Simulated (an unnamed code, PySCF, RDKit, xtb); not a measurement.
# Which structure has the formula [C5H9]+?, part 2 of 2

Only the formula [C5H9]+ is given (charge +1). Aim: find the structure of lowest free energy at 298.15 K, then its properties.

xtb, the unnamed code and PySCF; isolated molecules.

## 11. c999a at CCSD(T)/def2-SVP

Input file input.yaml:

```yaml
crystal:
  periodic: [false, false, false]
  atoms:
    - {symbol: C, position_ang: [-1.064980, 1.601975, 0.979385]}
    - {symbol: C, position_ang: [-1.435559, 1.023619, -0.321090]}
    - {symbol: C, position_ang: [-0.913444, -0.087821, -0.977184]}
    - {symbol: C, position_ang: [0.109853, -0.866668, -0.456289]}
    - {symbol: C, position_ang: [0.685572, -2.043043, -1.117049]}
    - {symbol: H, position_ang: [-0.265377, 1.093096, 1.517690]}
    - {symbol: H, position_ang: [-1.966580, 1.645109, 1.611764]}
    - {symbol: H, position_ang: [-0.792349, 2.658807, 0.826097]}
    - {symbol: H, position_ang: [-2.238015, 1.547400, -0.843006]}
    - {symbol: H, position_ang: [-1.330959, -0.354630, -1.944727]}
    - {symbol: H, position_ang: [0.530017, -0.601602, 0.513387]}
    - {symbol: H, position_ang: [1.773334, -1.898524, -1.228998]}
    - {symbol: H, position_ang: [0.600270, -2.913216, -0.444592]}
    - {symbol: H, position_ang: [0.236190, -2.271728, -2.084788]}
basis:
  gaussian:
    orbitals: def2-SVP
total_charge: 1
correlation:
  method: ccsd_t
  frozen_orbitals: {C: 1, H: 0}
```

Run with:

```bash
$ dft run input.yaml --threads 2 --pin off --max-ram 4350MiB --events-out events.jsonl --progress --plain --runs-dir runs
```

Log, cut to the lines that bear on the results:

```text
Warning: RAYON_NUM_THREADS=2 ignored (pool sized by the plan → 2); use --threads N
Functional definition: HF
  name "HF"
[...]
1197 factors; integrals over basis functions are off by at most 1.3e-3 eV
[...]
mean field -5283.41533884 eV, -194.1619324748 hartree, gradient 1.6e-6 eV, S^2 0.000000; 0 other end points of the search recorded, 0 dependent functions left out
5 core orbitals not correlated: weight in the atoms' cores, before any rotation towards them, 1.000 or more for the frozen orbitals, at most 0.000 for the correlated occupied ones
reference -5283.41533884 eV, -194.1619324748 hartree; 14, 14 occupied and 96, 96 virtual orbitals, 1197 factors
second order -17.95036042 eV of doubles, -0.00000000 eV of singles
cycle   1  -18.97401803 eV  change    -1.0e0 eV  update   1.0e-1
[...]
cycle   9  -19.61586111 eV  change    4.4e-6 eV  update   2.6e-5
perturbative correction -0.70928681 eV, -0.0260658095 hartree
Total energy: -5303.74048676 eV, -194.9088678839 hartree
```

Wall time 11 s (2 threads of Arm Neoverse V2, shared host); peak memory 0.64 GiB.

For c320b the log finds that unrestricted Hartree-Fock orbitals lie lower, a sign to watch the closed-shell reference there.

## 12. The ranking

Energies in kcal/mol from c485a; G adds the thermal terms to the CCSD(T)/def2-SVP + MP2/def2-TZVPP - MP2/def2-SVP energy. The columns left of the relaxed level are at the tight-binding geometries.

```
label         SMILES     spin  GFN2-xTB  HF/STO-3G  r2SCAN-D4/def2-SVP  B3LYP/6-31G*  HF/def2-SVP  MP2/def2-SVP  CCSD(T)/def2-SVP + MP2/def2-TZVPP - MP2/def2-SVP    G  share at equilibrium     T1
c485a   C/C=C/[CH+]C  singlet       0.0        0.0                 0.0           0.0          0.0           0.0                                               0.0  0.0                94.5 %  0.014
c320b  [CH2+]C=C(C)C  singlet       3.2        3.2                 5.0           5.0          4.3           3.5                                               2.8  1.8                 4.7 %  0.014
c999a   C/C=C\[CH+]C  singlet       2.5        2.6                 2.8           3.1          3.4           3.2                                               3.0  2.8                 0.8 %  0.014
```

Lowest found: c485a, `C/C=C/[CH+]C`, a singlet of point group C2v. Bond lengths: C1–C2 1.467 Å, C2–C3 1.388 Å, C3–C4 1.388 Å, C4–C5 1.467 Å, C1–H6 1.103 Å, C1–H7 1.091 Å, C2–H8 1.092 Å, C1–H9 1.103 Å, C3–H10 1.088 Å, C4–H11 1.092 Å, C5–H12 1.103 Å, C5–H13 1.103 Å, C5–H14 1.091 Å. Some angles: C1–C2–C3 125.5°, C2–C3–C4 119.7°, C3–C4–C5 125.5°, C1–C2–H8 116.7°, C3–C2–H8 117.7°, C2–C1–H6 109.2°, C2–C1–H7 113.9°, C2–C1–H9 109.1°, C2–C3–H10 120.1°, C4–C3–H10 120.1°.

```xyz
14

C    -0.5728    3.3523   -1.4703
C     0.2089    2.1140   -1.3840
C     0.3658    1.3372   -0.2449
C     1.1355    0.1838   -0.2989
C     1.3857   -0.7273    0.8231
H    -1.3297    3.2477   -2.2654
H    -1.0517    3.6394   -0.5328
H     0.7066    1.7825   -2.2973
H     0.0795    4.1670   -1.8266
H    -0.1125    1.6312    0.6865
H     1.5971   -0.0744   -1.2539
H     2.4737   -0.8246    0.9744
H     1.0621   -1.7435    0.5423
H     0.9038   -0.4251    1.7543
```

## 13. Density, orbitals and dipole (PBE0/def2-SVPD)

Input file input.yaml:

```yaml
crystal:
  periodic: [false, false, false]
  atoms:
    - symbol: C
      position_ang: [-0.572762, 3.352252, -1.470298]
    - symbol: C
      position_ang: [0.208909, 2.114049, -1.383989]
    - symbol: C
      position_ang: [0.365777, 1.337190, -0.244911]
    - symbol: C
      position_ang: [1.135452, 0.183803, -0.298933]
    - symbol: C
      position_ang: [1.385684, -0.727294, 0.823071]
    - symbol: H
      position_ang: [-1.329729, 3.247716, -2.265363]
    - symbol: H
      position_ang: [-1.051688, 3.639404, -0.532817]
    - symbol: H
      position_ang: [0.706641, 1.782543, -2.297304]
    - symbol: H
      position_ang: [0.079529, 4.167016, -1.826581]
    - symbol: H
      position_ang: [-0.112538, 1.631190, 0.686546]
    - symbol: H
      position_ang: [1.597125, -0.074393, -1.253905]
    - symbol: H
      position_ang: [2.473677, -0.824567, 0.974430]
    - symbol: H
      position_ang: [1.062131, -1.743514, 0.542316]
    - symbol: H
      position_ang: [0.903838, -0.425137, 1.754319]
basis:
  gaussian:
    orbitals: def2-SVPD
total_charge: 1
hamiltonian:
  xc: pbe0
output: {forces: true, orbitals: {seedname: orbitals}}
```

Run with:

```bash
$ dft run input.yaml --threads 2 --pin off --max-ram 4350MiB --events-out events.jsonl --progress --plain --runs-dir runs
```

Log, cut to the lines that bear on the results:

```text
Warning: RAYON_NUM_THREADS=2 ignored (pool sized by the plan → 2); use --threads N
Functional definition: PBE0
  name "PBE0"
[...]
1421 factors; their error is unknown
[...]
mean field -5313.50547055 eV, -195.2677244193 hartree, gradient 3.4e-5 eV, S^2 0.000000; 0 other end points of the search recorded, 0 dependent functions left out
[...]
reference -5313.50550387 eV, -195.2677256437 hartree; 19, 19 occupied and 153, 153 virtual orbitals, 1421 factors
[...]
Atom 9 at    -0.112538     1.631190     0.686546 Å, force    -0.089837     0.055128     0.174727 eV/Å
Atom 10 at     1.597125    -0.074393    -1.253905 Å, force     0.082986    -0.036419    -0.191474 eV/Å
Atom 11 at     2.473677    -0.824567     0.974430 Å, force     0.121405    -0.025703    -0.033370 eV/Å
Atom 12 at     1.062131    -1.743514     0.542316 Å, force    -0.003056    -0.106968    -0.070457 eV/Å
Atom 13 at     0.903838    -0.425137     1.754319 Å, force    -0.065317     0.049218     0.106495 eV/Å
Dipole moment:     0.081244    -0.049755    -0.157886 e Å
```

It took 3.9 s on 2 threads of Arm Neoverse V2, shared host.

## 14. Frequencies after a tight-binding relaxation (GFN2-xTB)

Input file start.xyz:

```xyz
14
c485a
C     -0.572762     3.352252    -1.470298
C      0.208909     2.114049    -1.383989
C      0.365777     1.337190    -0.244911
C      1.135452     0.183803    -0.298933
C      1.385684    -0.727294     0.823071
H     -1.329729     3.247716    -2.265363
H     -1.051688     3.639404    -0.532817
H      0.706641     1.782543    -2.297304
H      0.079529     4.167016    -1.826581
H     -0.112538     1.631190     0.686546
H      1.597125    -0.074393    -1.253905
H      2.473677    -0.824567     0.974430
H      1.062131    -1.743514     0.542316
H      0.903838    -0.425137     1.754319
```

Run with:

```bash
$ xtb start.xyz --gfn 2 --ohess tight --chrg 1
```

Log, cut to the lines that bear on the results:

```text
[...]
         ::                     SUMMARY                     ::
         :::::::::::::::::::::::::::::::::::::::::::::::::::::
         :: total energy             -14.798607992680 Eh    ::
         :: gradient norm              0.000035526533 Eh/a0 ::
         :: HOMO-LUMO gap              2.513515797977 eV    ::
         ::.................................................::
         :: SCC energy               -15.069082442322 Eh    ::
         :: -> isotropic ES            0.090360364106 Eh    ::
         :: -> anisotropic ES         -0.017746240947 Eh    ::
         :: -> anisotropic XC          0.016182365975 Eh    ::
         :: -> dispersion             -0.005518759840 Eh    ::
         :: repulsion energy           0.270474449642 Eh    ::
         :: add. restraining           0.000000000000 Eh    ::
         :: total charge               1.000000000000 e     ::
         :::::::::::::::::::::::::::::::::::::::::::::::::::::
[...]
          | TOTAL ENERGY              -14.798607992679 Eh   |
          | TOTAL ENTHALPY            -14.671443337751 Eh   |
          | TOTAL FREE ENERGY         -14.708424775920 Eh   |
          | GRADIENT NORM               0.000035309871 Eh/α |
[...]
```

## 15. Electronic excitations (TD-B3LYP/def2-SVPD)

An in-house driver calls PySCF's response routines at TD-B3LYP/def2-SVPD; it has no typed input.

Log:

```text
coarse grid: 11016 points
cycle   1  E = -195.4525217764  dE =  5.411e-01  |g| = 3.269e-01  |ddm| = 5.952e+00
cycle   2  E = -195.4425103548  dE =  1.001e-02  |g| = 3.820e-01  |ddm| = 1.452e+00
cycle   3  E = -195.4795150616  dE = -3.700e-02  |g| = 3.151e-02  |ddm| = 6.393e-01
cycle   4  E = -195.4797114909  dE = -1.964e-04  |g| = 1.453e-02  |ddm| = 8.427e-02
cycle   5  E = -195.4797693712  dE = -5.788e-05  |g| = 2.480e-03  |ddm| = 2.807e-02
cycle   6  E = -195.4797707510  dE = -1.380e-06  |g| = 6.991e-04  |ddm| = 6.393e-03
final grid: 104392 points
cycle   7  E = -195.5195676569  dE = -3.577e-05  |g| = 4.784e-03  |ddm| = 1.181e-01
cycle   8  E = -195.5195671447  dE =  5.122e-07  |g| = 5.048e-03  |ddm| = 1.757e-02
cycle   9  E = -195.5195738441  dE = -6.699e-06  |g| = 3.116e-04  |ddm| = 7.764e-03
cycle  10  E = -195.5195738590  dE = -1.494e-08  |g| = 1.962e-04  |ddm| = 8.154e-04
cycle  11  E = -195.5195738688  dE = -9.815e-09  |g| = 7.153e-05  |ddm| = 4.147e-04
cycle  12  E = -195.5195738702  dE = -1.381e-09  |g| = 1.870e-05  |ddm| = 1.384e-04
cycle  13  E = -195.5195738703  dE = -1.037e-10  |g| = 2.225e-06  |ddm| = 4.962e-05
converged SCF energy = -195.5195738703

Static polarisability (au): isotropic 66.477, principal 40.563 49.429 109.438

Singlet excitations
state   eV       nm        f      main configurations
  1   5.1268    241.8   0.69457   H->L 0.97
  2   5.2830    234.7   0.00000   H-2->L 0.97
  3   5.3990    229.6   0.00507   H-1->L 0.99
  4   5.7425    215.9   0.00121   H-3->L 0.99
  5   6.5062    190.6   0.00000   H-5->L 0.96
  6   7.1514    173.4   0.00855   H-4->L 0.98
  7   7.5340    164.6   0.01637   H-6->L 0.97
  8   7.7365    160.3   0.00000   H-7->L 0.97

Triplet excitations (Tamm-Dancoff, eV): 2.8913 5.0120 5.0562
```

The roots found:

```
excited state  energy (eV)  strength
            1        5.127    0.6946
            2        5.283    0.0000
            3        5.399    0.0051
            4        5.742    0.0012
            5        6.506    0.0000
            6        7.151    0.0086
            7        7.534    0.0164
            8        7.737    0.0000
```

## 16. NMR shieldings (GIAO PBE0/pcSseg-1)

An in-house driver calls PySCF's response routines at GIAO PBE0/pcSseg-1; it has no typed input.

Log:

```text
coarse grid: 11016 points
cycle   1  E = -195.3185713931  dE =  6.222e-01  |g| = 3.049e-01  |ddm| = 3.133e+00
cycle   2  E = -195.3148016832  dE =  3.770e-03  |g| = 3.350e-01  |ddm| = 6.180e-01
cycle   3  E = -195.3421471658  dE = -2.735e-02  |g| = 2.573e-02  |ddm| = 2.610e-01
cycle   4  E = -195.3422797353  dE = -1.326e-04  |g| = 1.110e-02  |ddm| = 2.804e-02
cycle   5  E = -195.3423111255  dE = -3.139e-05  |g| = 2.124e-03  |ddm| = 9.190e-03
cycle   6  E = -195.3423120579  dE = -9.323e-07  |g| = 6.854e-04  |ddm| = 1.853e-03
final grid: 104392 points
cycle   7  E = -195.3721903017  dE = -2.942e-05  |g| = 6.495e-03  |ddm| = 2.761e-02
cycle   8  E = -195.3721912660  dE = -9.644e-07  |g| = 6.295e-03  |ddm| = 9.386e-03
cycle   9  E = -195.3722015093  dE = -1.024e-05  |g| = 2.525e-04  |ddm| = 4.567e-03
cycle  10  E = -195.3722015187  dE = -9.441e-09  |g| = 1.522e-04  |ddm| = 2.801e-04
cycle  11  E = -195.3722015243  dE = -5.590e-09  |g| = 4.552e-05  |ddm| = 1.582e-04
cycle  12  E = -195.3722015248  dE = -4.750e-10  |g| = 1.966e-05  |ddm| = 4.945e-05
converged SCF energy = -195.3722015248

GIAO shielding tensors (ppm)
atom      isotropic    diamagn.    paramagn.     s11        s22        s33       span
  0 C      147.278     248.243    -100.965    112.375    164.334    165.125     52.749
  1 C      -57.912     259.100    -317.012   -190.108   -129.667    146.040    336.147
  2 C       33.729     258.535    -224.806    -63.032     21.207    143.012    206.044
  3 C      -57.910     259.748    -317.659   -190.103   -129.660    146.033    336.136
  4 C      147.276     250.689    -103.413    112.374    164.332    165.122     52.749
  5 H       27.685      24.877       2.808     24.564     25.529     32.962      8.399
  6 H       28.058      27.776       0.283     24.428     27.475     32.272      7.844
  7 H       21.880      31.227      -9.347     15.068     22.859     27.714     12.646
  8 H       27.688      22.236       5.451     24.570     25.521     32.972      8.403
  9 H       23.274      33.652     -10.378     19.576     22.349     27.895      8.319
 10 H       21.880      32.547     -10.667     15.069     22.859     27.714     12.645
 11 H       27.685      26.050       1.635     24.565     25.527     32.964      8.399
 12 H       27.687      28.694      -1.007     24.568     25.523     32.969      8.401
 13 H       28.058      30.348      -2.289     24.428     27.475     32.272      7.844
```

Isotropic shieldings, averaged over atoms that the bond graph makes equivalent (absolute, not shifts):

```csv
atoms,shielding (ppm)
"C1, C5",147.3
"C2, C4",-57.9
C3,33.7
"H6, H7, H9, H12, H13, H14",27.81
"H8, H11",21.88
H10,23.27
```

## 17. One electron fewer at the same geometry (PBE0/def2-SVPD)

Input file input.yaml:

```yaml
crystal:
  periodic: [false, false, false]
  atoms:
    - {symbol: C, position_ang: [-0.572762, 3.352252, -1.470298]}
    - {symbol: C, position_ang: [0.208909, 2.114049, -1.383989]}
    - {symbol: C, position_ang: [0.365777, 1.337190, -0.244911]}
    - {symbol: C, position_ang: [1.135452, 0.183803, -0.298933]}
    - {symbol: C, position_ang: [1.385684, -0.727294, 0.823071]}
    - {symbol: H, position_ang: [-1.329729, 3.247716, -2.265363]}
    - {symbol: H, position_ang: [-1.051688, 3.639404, -0.532817]}
    - {symbol: H, position_ang: [0.706641, 1.782543, -2.297304]}
    - {symbol: H, position_ang: [0.079529, 4.167016, -1.826581]}
    - {symbol: H, position_ang: [-0.112538, 1.631190, 0.686546]}
    - {symbol: H, position_ang: [1.597125, -0.074393, -1.253905]}
    - {symbol: H, position_ang: [2.473677, -0.824567, 0.974430]}
    - {symbol: H, position_ang: [1.062131, -1.743514, 0.542316]}
    - {symbol: H, position_ang: [0.903838, -0.425137, 1.754319]}
basis:
  gaussian:
    orbitals: def2-SVPD
total_charge: 2
hamiltonian:
  xc: {name: PBE0}
magnetization:
  spin_polarized: true
  initial_magnetization: 1
```

Run with:

```bash
$ dft run input.yaml --threads 2 --pin off --max-ram 4350MiB --events-out events.jsonl --progress --plain --runs-dir runs
```

Log, cut to the lines that bear on the results:

```text
Warning: RAYON_NUM_THREADS=2 ignored (pool sized by the plan → 2); use --threads N
[... 2 set-up lines as earlier in the session ...]
[...]
1421 factors; their error is unknown
[...]
mean field -5297.48542176 eV, -194.6789984852 hartree, gradient 3.8e-5 eV, S^2 0.756613; 0 other end points of the search recorded, 0 dependent functions left out
reference -5297.48545755 eV, -194.6789998004 hartree; 19, 18 occupied and 153, 154 virtual orbitals, 1421 factors
Total energy: -5297.48545755 eV, -194.6789998004 hartree
```

Wall time 5.4 s (2 threads of Arm Neoverse V2, shared host); peak memory 0.47 GiB.

Difference from the parent: 16.02 eV.

## 18. One electron more at the same geometry (PBE0/def2-SVPD)

input.yaml, as its differences from that of step 17:

```diff
@@ -1 +1,3 @@
+basis:
+  gaussian: {orbitals: def2-SVPD}
 crystal:
@@ -17,10 +19,4 @@
     - {symbol: H, position_ang: [0.903838, -0.425137, 1.754319]}
-basis:
-  gaussian:
-    orbitals: def2-SVPD
-total_charge: 2
-hamiltonian:
-  xc: {name: PBE0}
-magnetization:
-  spin_polarized: true
-  initial_magnetization: 1
+scf: {lower_state_search: "off"}
+hamiltonian: {xc: pbe0}
+magnetization: {spin_polarized: true, initial_magnetization: 1}
```

Run with:

```bash
$ dft run input.yaml --threads 2 --pin off --max-ram 4350MiB --events-out events.jsonl --progress --plain --runs-dir runs
```

Log, cut to the lines that bear on the results:

```text
Warning: RAYON_NUM_THREADS=2 ignored (pool sized by the plan → 2); use --threads N
[... 2 set-up lines as earlier in the session ...]
[...]
1421 factors; their error is unknown
[...]
mean field -5320.30676316 eV, -195.5176673127 hartree, gradient 5.0e-6 eV, S^2 0.786602; 0 other end points of the search recorded, 0 dependent functions left out
reference -5320.30679926 eV, -195.5176686393 hartree; 20, 19 occupied and 152, 153 virtual orbitals, 1421 factors
Total energy: -5320.30679926 eV, -195.5176686393 hartree
Checks for a lower state left out: stability, starts, cluster_reference, orbital_swaps, neighbouring_geometries, increment
```

Wall time 3.6 s (2 threads of Arm Neoverse V2, shared host).

Parent less the species with the added electron: 6.80 eV.

## 19. The triplet at the same geometry (PBE0/def2-SVPD)

input.yaml, as its differences from that of step 18:

```diff
@@ -1,3 +1,4 @@
 basis:
-  gaussian: {orbitals: def2-SVPD}
+  gaussian:
+    orbitals: def2-SVPD
 crystal:
@@ -19,4 +20,7 @@
     - {symbol: H, position_ang: [0.903838, -0.425137, 1.754319]}
-scf: {lower_state_search: "off"}
-hamiltonian: {xc: pbe0}
-magnetization: {spin_polarized: true, initial_magnetization: 1}
+total_charge: 1
+magnetization:
+  spin_polarized: true
+  initial_magnetization: 2
+hamiltonian:
+  xc: pbe0
```

Run with:

```bash
$ dft run input.yaml --threads 2 --pin off --max-ram 4350MiB --events-out events.jsonl --progress --plain --runs-dir runs
```

Log, cut to the lines that bear on the results:

```text
Warning: RAYON_NUM_THREADS=2 ignored (pool sized by the plan → 2); use --threads N
[... 2 set-up lines as earlier in the session ...]
[...]
1421 factors; their error is unknown
[...]
mean field -5310.67755425 eV, -195.1638004120 hartree, gradient 4.3e-5 eV, S^2 2.006528; 0 other end points of the search recorded, 0 dependent functions left out
reference -5310.67758774 eV, -195.1638016429 hartree; 20, 18 occupied and 152, 154 virtual orbitals, 1421 factors
Total energy: -5310.67758774 eV, -195.1638016429 hartree
```

Run time: 4.8 s. Hardware: 2 threads of Arm Neoverse V2, shared host; peak memory 0.48 GiB.

It lies 2.83 eV above the singlet.

## 20. Summary of results

What follows sums up all 2 parts.

| quantity | value |
| --- | --- |
| lowest structure found | C/C=C/[CH+]C, singlet, C2v |
| next finalist | [CH2+]C=C(C)C, singlet, 1.8 kcal/mol higher in G |
| share at equilibrium, among the finalists | 94.5 % |
| funnel | 66 starts, 45 minima at GFN2-xTB, 18 screening runs, 6 relaxed, 3 ranked |
| harmonic wavenumbers, lowest and highest (B3LYP/6-31G*) | 110 and 3208 cm⁻¹ |
| rotational constants, same geometry | 0.8941, 0.06836, 0.06499 cm⁻¹ |
| HOMO energy (PBE0/def2-SVPD) | -14.03 eV |
| LUMO energy (PBE0/def2-SVPD) | -8.68 eV |
| HOMO–LUMO gap (PBE0/def2-SVPD) | 5.35 eV |
| lowest excitation (TD-B3LYP/def2-SVPD) | 5.13 eV (f = 0.695) |
| lowest triplet excitation, same level, Tamm-Dancoff | 2.89 eV |
| vertical ionisation energy | 16.02 eV |
| vertical recombination energy (electron added) | 6.80 eV |
| vertical triplet less singlet | +2.83 eV |

**Reading.** `C/C=C/[CH+]C` comes out lowest. The margin, 1.8 kcal/mol, is modest. r2SCAN-D4/def2-SVP, B3LYP/6-31G*, HF/def2-SVP and MP2/def2-SVP already put its bonding pattern lowest among the structures in one piece; GFN2-xTB and HF/STO-3G favour the singlet [CH+]1CCCC1 (c489a, not a finalist). 20 minima inside the window were never screened. Lowest found is not proven lowest: the search is finite, and each finalist counts with one conformer. Patterns outside the rules of the enumeration were met only by chance.
